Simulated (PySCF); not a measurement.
**Basis-set dependence of excited states**

Species: borole, C4H5B.
SMILES with atom numbers: `[BH:1]1[CH:2]=[CH:3][CH:4]=[CH:5]1` (hydrogens: H6 on B1; H7 on C2; H8 on C3; H9 on C4; H10 on C5)

TDDFT with PBE0 (PySCF), vertical singlets, core orbitals frozen in the response, spherical d and f functions. Geometry: PBE0-D3(BJ)/def2-SVP; no solvent, vibrations or thermal averaging.

```json
{"basis": "6-31G*", "functions": "80", "diffuse": "no", "S1 (eV)": "2.41", "S2 (eV)": "4.48", "S3 (eV)": "4.55", "S4 (eV)": "5.84", "S5 (eV)": "6.04", "LUMO (eV)": "-2.61", "α (au)": "45.8"}
{"basis": "def2-SVP", "functions": "95", "diffuse": "no", "S1 (eV)": "2.40", "S2 (eV)": "4.42", "S3 (eV)": "4.44", "S4 (eV)": "5.75", "S5 (eV)": "5.99", "LUMO (eV)": "-2.88", "α (au)": "48.7"}
{"basis": "6-31+G*", "functions": "100", "diffuse": "yes", "S1 (eV)": "2.38", "S2 (eV)": "4.42", "S3 (eV)": "4.49", "S4 (eV)": "5.77", "S5 (eV)": "5.92", "LUMO (eV)": "-2.91", "α (au)": "54.0"}
{"basis": "def2-SVPD", "functions": "140", "diffuse": "yes", "S1 (eV)": "2.39", "S2 (eV)": "4.41", "S3 (eV)": "4.42", "S4 (eV)": "5.73", "S5 (eV)": "5.94", "LUMO (eV)": "-2.96", "α (au)": "56.1"}
{"basis": "aug-cc-pVDZ", "functions": "160", "diffuse": "yes", "S1 (eV)": "2.36", "S2 (eV)": "4.39", "S3 (eV)": "4.42", "S4 (eV)": "5.71", "S5 (eV)": "5.71", "LUMO (eV)": "-2.95", "α (au)": "57.8"}
{"basis": "def2-TZVP", "functions": "185", "diffuse": "no", "S1 (eV)": "2.37", "S2 (eV)": "4.39", "S3 (eV)": "4.43", "S4 (eV)": "5.72", "S5 (eV)": "5.93", "LUMO (eV)": "-2.92", "α (au)": "54.7"}
{"basis": "def2-TZVPD", "functions": "230", "diffuse": "yes", "S1 (eV)": "2.37", "S2 (eV)": "4.38", "S3 (eV)": "4.42", "S4 (eV)": "5.71", "S5 (eV)": "5.92", "LUMO (eV)": "-2.95", "α (au)": "57.6"}
```

Problem. How much do these states and the polarisability depend on the basis?

Solution. States are compared by their number. Against the largest diffuse basis here (def2-TZVPD, itself not a converged limit), sets without diffuse functions differ by up to 0.04 eV in S1 and 0.12 eV in S5; the smaller diffuse sets differ by up to 0.02 and 0.21 eV. State by state, the largest deviation of a set without diffuse functions is S1 0.04, S2 0.09, S3 0.13, S4 0.13, S5 0.12 eV. The same number needn't mean the same state in each row. Against def2-TZVPD the polarisability deviates by -20% in 6-31G*, -15% in def2-SVP, -6% in 6-31+G*, -3% in def2-SVPD, 0% in aug-cc-pVDZ, -5% in def2-TZVP. A single + in a Pople set puts diffuse functions on heavy atoms only.

Wall time of the runs with 10 atoms in the input: TDDFT PBE0/6-31+G*, 4.6 s; TDDFT PBE0/aug-cc-pVDZ, 7.9 s; TDDFT PBE0/6-31G*, 11 s; TDDFT PBE0/def2-TZVPD, 13 s; TDDFT PBE0/def2-SVPD, 16 s; TDDFT PBE0/def2-SVP, 21 s; TDDFT PBE0/def2-TZVP, 35 s. They ran on one thread (processor not recorded). This isn't a like-for-like benchmark.
